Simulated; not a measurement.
# C₂H₄FNO₂: geometry optimisation

The task: find the minimum of C₂H₄FNO₂ nearest to the start.

The runs use an electronic-structure code; RKS r2SCAN0-D4/def2-SVP.

## 1. Starting geometry

10 atoms, charge 0, spin multiplicity 1.

Atoms are counted from 1 here; the program's logs count them from 0.

Bond lengths: O1–C2 1.339 Å, O1–H7 0.984 Å, C2–N3 1.278 Å, C2–H8 1.108 Å, N3–C4 1.430 Å, C4–O5 1.373 Å, C4–F6 1.415 Å, C4–H9 1.113 Å, O5–H10 0.978 Å. Angles: C2–O1–H7 105.9°, O1–C2–N3 122.0°, O1–C2–H8 112.1°, N3–C2–H8 125.9°, C2–N3–C4 119.9°, N3–C4–O5 111.2°, N3–C4–F6 111.3°, N3–C4–H9 111.1°, O5–C4–F6 109.8°, O5–C4–H9 107.7°, F6–C4–H9 105.5°, C4–O5–H10 106.6°.

Coordinates:

```
atom    x (Å)    y (Å)    z (Å)
  O1   0.5715  -2.3666  -0.3039
  C2   0.4670  -1.1309   0.2006
  N3  -0.3784  -0.2849  -0.2507
  C4  -0.4451   1.0269   0.3155
  O5  -0.5563   1.9845  -0.6621
  F6   0.6850   1.2950   1.1241
  H7  -0.1038  -2.4251  -1.0169
  H8   1.1871  -0.9541   1.0243
  H9  -1.3248   1.1287   0.9906
 H10  -0.0191   1.6755  -1.4185
```

## 2. Relaxation

The input, input.yaml:

```yaml
crystal:
  periodic: [false, false, false]
  atoms:
    - { symbol: O, position_ang: [0.571497, -2.366646, -0.303921] }
    - { symbol: C, position_ang: [0.466993, -1.130936, 0.200623] }
    - { symbol: "N", position_ang: [-0.378375, -0.284904, -0.250663] }
    - { symbol: C, position_ang: [-0.445116, 1.02686, 0.315521] }
    - { symbol: O, position_ang: [-0.556349, 1.984475, -0.662142] }
    - { symbol: F, position_ang: [0.684999, 1.294982, 1.124101] }
    - { symbol: H, position_ang: [-0.103778, -2.425084, -1.016942] }
    - { symbol: H, position_ang: [1.187089, -0.954101, 1.02433] }
    - { symbol: H, position_ang: [-1.324783, 1.128687, 0.99056] }
    - { symbol: H, position_ang: [-0.019076, 1.675467, -1.418467] }
basis:
  gaussian: { orbitals: def2-SVP }
hamiltonian:
  xc: { name: r2SCAN0 }
  dispersion: d4
output:
  forces: true
relax:
  f_tol: 0.003
  max_steps: 120
```

On the command line:

```sh
$ dft run input.yaml --threads 1 --pin off --max-ram 2560MiB --backend cpu --events-out ev --progress --plain --runs-dir out
```

The log of the run:

```text
Warning: RAYON_NUM_THREADS=1 ignored (pool sized by the plan → 1); use --threads N
The last accepted step is kept in <dir> (removed where the run ends without a failure and the disk answers)
Engine: dft, aarch64-unknown-linux-gnu
Functional definition: r2SCAN0
  parameter a = 0.25
  parameter k0 = 0.174
  parameter k1 = 0.065
  parameter a1 = 4.9479
  exchange = (1 - a)*r2scan_x(k0 = k0, k1 = k1, a1 = a1) + a*exact_x
  correlation = r2scan_c
1139 factors; integrals over basis functions are off by at most 4.3e-4 eV
mean field evaluation 1: about -10420.1379 eV, gradient 5.3e1 eV
mean field evaluation 2: about -10418.4075 eV, gradient 6.1e1 eV
mean field evaluation 4: about -10425.0911 eV, gradient 3.0e0 eV
mean field evaluation 8: about -10425.1666 eV, gradient 5.9e-2 eV
mean field evaluation 16: about -10425.1666 eV, gradient 3.2e-5 eV
mean field -10425.16664576 eV, -383.1178078000 hartree, gradient 3.2e-5 eV, S^2 0.000000; 0 other end points of the search recorded, 0 dependent functions left out
the calculation of the forces begins
reference -10425.16665210 eV, -383.1178080328 hartree; 24, 24 occupied and 80, 80 virtual orbitals, 1139 factors
relax step   1: F+E_penalty+E_count = -10425.21481743 eV  Δ(F+E_penalty+E_count) = +0.000e0 eV  max|allowed force component| = 9.476e-1 eV/Å  Δτ_max = 0.0000 Å  (27 SCF iters, accepted)
these checks for a lower state are left out or cut short: starts, cluster_reference, orbital_swaps, neighbouring_geometries, increment
1139 factors; integrals over basis functions are off by at most 4.7e-4 eV
mean field -10425.23198040 eV, -383.1202088037 hartree, gradient 1.1e-5 eV, S^2 0.000000; 0 other end points of the search recorded, 0 dependent functions left out
the calculation of the forces begins
reference -10425.23198669 eV, -383.1202090348 hartree; 24, 24 occupied and 80, 80 virtual orbitals, 1139 factors
relax step   2: F+E_penalty+E_count = -10425.28033173 eV  Δ(F+E_penalty+E_count) = -6.551e-2 eV  max|allowed force component| = 3.607e-1 eV/Å  Δτ_max = 0.0294 Å  (32 SCF iters, accepted)
these checks for a lower state are left out or cut short: starts, cluster_reference, orbital_swaps, neighbouring_geometries, increment
1139 factors; integrals over basis functions are off by at most 4.6e-4 eV
mean field -10425.23948605 eV, -383.1204846312 hartree, gradient 1.0e-5 eV, S^2 0.000000; 0 other end points of the search recorded, 0 dependent functions left out
the calculation of the forces begins
reference -10425.23949234 eV, -383.1204848624 hartree; 24, 24 occupied and 80, 80 virtual orbitals, 1139 factors
relax step   3: F+E_penalty+E_count = -10425.28786935 eV  Δ(F+E_penalty+E_count) = -7.538e-3 eV  max|allowed force component| = 9.237e-2 eV/Å  Δτ_max = 0.0105 Å  (33 SCF iters, accepted)
these checks for a lower state are left out or cut short: starts, cluster_reference, orbital_swaps, neighbouring_geometries, increment
1139 factors; integrals over basis functions are off by at most 4.6e-4 eV
mean field evaluation 32: about -10425.2396 eV, gradient 3.6e-1 eV
mean field -10425.23997458 eV, -383.1205025844 hartree, gradient 2.1e-5 eV, S^2 0.000000; 0 other end points of the search recorded, 0 dependent functions left out
the calculation of the forces begins
reference -10425.23998088 eV, -383.1205028159 hartree; 24, 24 occupied and 80, 80 virtual orbitals, 1139 factors
relax step   4: F+E_penalty+E_count = -10425.28835086 eV  Δ(F+E_penalty+E_count) = -4.815e-4 eV  max|allowed force component| = 2.616e-2 eV/Å  Δτ_max = 0.0049 Å  (24 SCF iters, accepted)
these checks for a lower state are left out or cut short: starts, cluster_reference, orbital_swaps, neighbouring_geometries, increment
1139 factors; integrals over basis functions are off by at most 4.5e-4 eV
mean field -10425.24013337 eV, -383.1205084199 hartree, gradient 1.3e-5 eV, S^2 0.000000; 0 other end points of the search recorded, 0 dependent functions left out
the calculation of the forces begins
reference -10425.24013968 eV, -383.1205086516 hartree; 24, 24 occupied and 80, 80 virtual orbitals, 1139 factors
relax step   5: F+E_penalty+E_count = -10425.28849448 eV  Δ(F+E_penalty+E_count) = -1.436e-4 eV  max|allowed force component| = 1.252e-2 eV/Å  Δτ_max = 0.0065 Å  (24 SCF iters, accepted)
these checks for a lower state are left out or cut short: starts, cluster_reference, orbital_swaps, neighbouring_geometries, increment
1139 factors; integrals over basis functions are off by at most 4.5e-4 eV
mean field -10425.24014626 eV, -383.1205088935 hartree, gradient 8.2e-5 eV, S^2 0.000000; 0 other end points of the search recorded, 0 dependent functions left out
the calculation of the forces begins
reference -10425.24015257 eV, -383.1205091252 hartree; 24, 24 occupied and 80, 80 virtual orbitals, 1139 factors
relax step   6: F+E_penalty+E_count = -10425.28850487 eV  Δ(F+E_penalty+E_count) = -1.040e-5 eV  max|allowed force component| = 8.806e-3 eV/Å  Δτ_max = 0.0025 Å  (21 SCF iters, accepted)
these checks for a lower state are left out or cut short: starts, cluster_reference, orbital_swaps, neighbouring_geometries, increment
1139 factors; integrals over basis functions are off by at most 4.5e-4 eV
mean field -10425.24015753 eV, -383.1205093076 hartree, gradient 6.8e-5 eV, S^2 0.000000; 0 other end points of the search recorded, 0 dependent functions left out
the calculation of the forces begins
reference -10425.24016383 eV, -383.1205095393 hartree; 24, 24 occupied and 80, 80 virtual orbitals, 1139 factors
relax step   7: F+E_penalty+E_count = -10425.28851423 eV  Δ(F+E_penalty+E_count) = -9.357e-6 eV  max|allowed force component| = 2.953e-3 eV/Å  Δτ_max = 0.0017 Å  (21 SCF iters, accepted)
1139 factors; integrals over basis functions are off by at most 4.5e-4 eV
mean field evaluation 64: about -10425.2402 eV, gradient 8.0e-4 eV
mean field -10425.24015753 eV, -383.1205093076 hartree, gradient 6.8e-5 eV, S^2 0.000000; 1 other end points of the search recorded, 0 dependent functions left out
the calculation of the forces begins
reference -10425.24016383 eV, -383.1205095393 hartree; 24, 24 occupied and 80, 80 virtual orbitals, 1139 factors
Total energy: -10425.28852054 eV, -383.1222866154 hartree
Atom 0 at     0.560257    -2.341485    -0.295305 Å, force     0.000370    -0.000522    -0.000333 eV/Å
Atom 1 at     0.460094    -1.119592     0.197695 Å, force    -0.002053     0.002573     0.000022 eV/Å
Atom 2 at    -0.371189    -0.284097    -0.250628 Å, force     0.001604    -0.002634     0.000808 eV/Å
Atom 3 at    -0.441037     1.015195     0.312098 Å, force     0.000681     0.001629    -0.002306 eV/Å
Atom 4 at    -0.551107     1.963951    -0.650036 Å, force    -0.002953    -0.000187     0.000237 eV/Å
Atom 5 at     0.673401     1.275021     1.093508 Å, force     0.000203     0.000016     0.000537 eV/Å
Atom 6 at    -0.097792    -2.420572    -0.997613 Å, force    -0.000350     0.000326    -0.000412 eV/Å
Atom 7 at     1.171109    -0.940512     1.011045 Å, force     0.000568    -0.001127     0.000399 eV/Å
Atom 8 at    -1.306847     1.110650     0.980203 Å, force     0.000530     0.000404     0.000264 eV/Å
Atom 9 at    -0.013788     1.690241    -1.397967 Å, force     0.001399    -0.000479     0.000783 eV/Å
Dipole moment:     0.013833    -0.370136    -0.199703 e Å
```

It took 56 s on 1 thread of Arm Neoverse V2, shared host; peak memory 0.24 GiB.

The steps of the relaxation:

```
step  energy from step 1 (eV)  largest force component (eV/Å)
   1                   0.0000                          0.9476
   2                  -0.0655                          0.3607
   3                  -0.0731                          0.0924
   4                  -0.0735                          0.0262
   5                  -0.0737                          0.0125
   6                  -0.0737                          0.0088
   7                  -0.0737                          0.0030
```

Bond lengths before and after, largest changes first:

```
  bond  before (Å)  after (Å)  change (Å)
 C4–F6       1.415      1.386      -0.030
 O1–H7       0.984      0.966      -0.018
 O1–C2       1.339      1.321      -0.017
 C2–N3       1.278      1.261      -0.017
 C4–O5       1.373      1.356      -0.017
O5–H10       0.978      0.961      -0.017
 C4–H9       1.113      1.098      -0.016
 C2–H8       1.108      1.095      -0.013
```

## 3. What came out

| quantity | value |
| --- | --- |
| energy gained | 0.0737 eV |
| root mean square move | 0.024 Å |
| dipole moment | 2.02 D |

Bond lengths: O1–C2 1.321 Å, O1–H7 0.966 Å, C2–N3 1.261 Å, C2–H8 1.095 Å, N3–C4 1.418 Å, C4–O5 1.356 Å, C4–F6 1.386 Å, C4–H9 1.098 Å, O5–H10 0.961 Å. Angles: C2–O1–H7 107.2°, O1–C2–N3 122.0°, O1–C2–H8 112.3°, N3–C2–H8 125.7°, C2–N3–C4 119.9°, N3–C4–O5 111.3°, N3–C4–F6 110.9°, N3–C4–H9 111.1°, O5–C4–F6 109.5°, O5–C4–H9 107.9°, F6–C4–H9 106.0°, C4–O5–H10 107.9°. No frequencies were computed here.
